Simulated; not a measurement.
A calculation on 1T (CdI2-type) HfTe2 returned relaxed-cell volume 45.20 Å³/atom, cohesive energy 4.22 eV/atom, formation enthalpy -0.860 eV/atom.

**Question.** Which level of theory produced these numbers?
A. PBE-D4
B. RPBE
C. PBE
D. revPBE

**Answer.** D, revPBE

The others give: PBE 32.91 Å³/atom, 4.57 eV/atom, -0.826 eV/atom; RPBE 42.61 Å³/atom, 4.17 eV/atom, -0.851 eV/atom; PBE-D4 29.19 Å³/atom, 4.95 eV/atom, -0.816 eV/atom.

Unless a cell is named, each level is at its own relaxed cell (PBE 32.91, PBE-D4 29.19, revPBE 45.20, RPBE 42.61 Å³/atom).

Caveats: an element that serves as reference has a cell well above its measured volume (RPBE, revPBE); the cell comes from a level without a dispersion term, which matters for the spacing of layers, chains or molecules (PBE, RPBE, revPBE); the relaxation could not lower the start's symmetry, so the cell can be a saddle point above a distorted one (PBE, RPBE, PBE-D4, revPBE). The program's density-functional and Hartree–Fock values are scalar-relativistic unless marked +SOC, with PAW data made under PBE.
